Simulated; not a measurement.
The input, for the program:

```yaml
crystal:
  periodic: [false, false, false]
  atoms:
    - {symbol: Ta, position_ang: [0.000152, 0.002036, 0.363646]}
    - {symbol: Si, position_ang: [-0.000682, -0.014107, -2.126810]}
    - {symbol: H, position_ang: [0.047282, -1.169800, -3.025274]}
    - {symbol: H, position_ang: [-0.055495, 1.197392, -2.995471]}
basis:
  gaussian: {orbitals: def2-SVP}
total_charge: 1
magnetization: {spin_polarized: true, initial_magnetization: 4}
correlation: {method: ccsd_t, electrons: outside_noble_gas}
```

```sh
$ dft run in.yaml --threads 1 --pin off --events-out ev --progress --plain --max-ram 2393MiB
```

Problem. Roughly how long does this take on 1 thread of Arm Neoverse V1, shared host, and how much host memory?

Solution. 46 s wall and 0.19 GiB.

```
587 factors; integrals over basis functions are off by at most 1.2e-3 eV
mean field evaluation 1: about -9413.1567 eV, gradient 1.6e1 eV
mean field evaluation 2: about -9413.1606 eV, gradient 1.6e1 eV
mean field evaluation 4: about -9416.0986 eV, gradient 2.6e0 eV
mean field evaluation 8: about -9416.3987 eV, gradient 3.4e-1 eV
mean field evaluation 16: about -9416.4174 eV, gradient 4.3e-3 eV
mean field evaluation 32: about -9416.4174 eV, gradient 4.5e-4 eV
mean field evaluation 64: about -9416.2901 eV, gradient 1.2e0 eV
mean field evaluation 96: about -9416.4162 eV, gradient 4.3e-1 eV
mean field evaluation 128: about -9416.4172 eV, gradient 5.2e-2 eV
mean field evaluation 160: about -9416.0461 eV, gradient 2.4e-1 eV
...
cycle   8  -4.46609294 eV  change   -1.3e-4 eV  update   9.8e-4
cycle   9  -4.46624573 eV  change   -1.5e-4 eV  update   7.1e-4
cycle  10  -4.46625482 eV  change   -9.1e-6 eV  update   4.7e-4
cycle  11  -4.46640824 eV  change   -1.5e-4 eV  update   3.0e-4
cycle  12  -4.46642610 eV  change   -1.8e-5 eV  update   1.6e-4
cycle  13  -4.46641476 eV  change    1.1e-5 eV  update   9.3e-5
cycle  14  -4.46635235 eV  change    6.2e-5 eV  update   5.4e-5
cycle  15  -4.46633119 eV  change    2.1e-5 eV  update   3.0e-5
cycle  16  -4.46633182 eV  change   -6.3e-7 eV  update   1.8e-5
cycle  17  -4.46633582 eV  change   -4.0e-6 eV  update   1.1e-5
perturbative correction -0.15260375 eV, -0.0056080845 hartree
Total energy: -9421.03406307 eV, -346.2166160117 hartree
```
